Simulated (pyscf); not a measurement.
HO–P(OH)–O–GaH₂ (SMILES OP(O)[O][GaH2]) + H₂ (SMILES [H][H]) -> HO–P(OH)–OH (SMILES OP(O)O) + GaH₃ (SMILES [GaH3]), a four-centre exchange (singlet surface; Ga–O, H–H broken, H–O, Ga–H formed). PySCF, gas phase, ωB97X-D3(BJ)/def2-SVP geometries. Energies in eV from the separated reactants.

AM1 to PM7: differences of heats of formation from MOPAC, which are fitted to 298 K values and so differ in kind from electronic energies by zero-point and thermal terms. 

Question: In single points PM3 puts the saddle at 1.90 eV and the reaction energy at +3.30 eV. Should these be trusted to within a few kcal/mol? Compare with ωB97M-D3(BJ)/def2-TZVP.

Answer: ωB97M-D3(BJ)/def2-TZVP gives ΔE‡ = 1.06 eV and ΔE = +0.99 eV. PM3 lies 0.84 eV over it in the barrier and 2.31 eV over it in the reaction energy, so on this step it does not hold to within 0.13 eV. At PM3 this geometry lies under one side, so its ΔE‡ may be no barrier of that level. ωB97M-D3(BJ)/def2-TZVP has limits of its own. On the reactant side the descent ends in a loose complex of H₂ with HO–P(OH)–O–GaH₂, whose Ga–O and Ga–P contacts lie within that molecule (not fully relaxed), 0.06 eV under the separated species and 1.20 eV under the saddle at ωB97X-D3(BJ)/def2-TZVP. On the product side the descent ends in an adduct with a Ga–O contact (not fully relaxed), 0.79 eV under the separated species and 0.75 eV under the saddle at ωB97X-D3(BJ)/def2-TZVP. HO–P(OH)–O–GaH₂ is closed into a four-membered ring by a dative contact from an OH oxygen to Ga, which also brings P close to Ga. One saddle was located; it need not be the lowest between these sides. In the def2 sets elements up to Kr have no core potential.
